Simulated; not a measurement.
# fcc Pt

Computed with PBE (plane waves, PAW).

Numerical settings: plane-wave cutoff 500 eV, 20×20×1 k mesh (along the axes of the cell as run), Fermi–Dirac smearing 0.1 eV, scalar-relativistic PAW data made under PBE.

Cell: relaxed at this level.

| Quantity | Result |
|---|---|
| surface energy of the (311) face | 1.81 J/m² |
| work function of the (311) face | 5.54 eV |

The slab of 11 atoms is relaxed and unreconstructed.

Spin–orbit coupling is not included.

Static lattice: no zero-point or thermal effects.
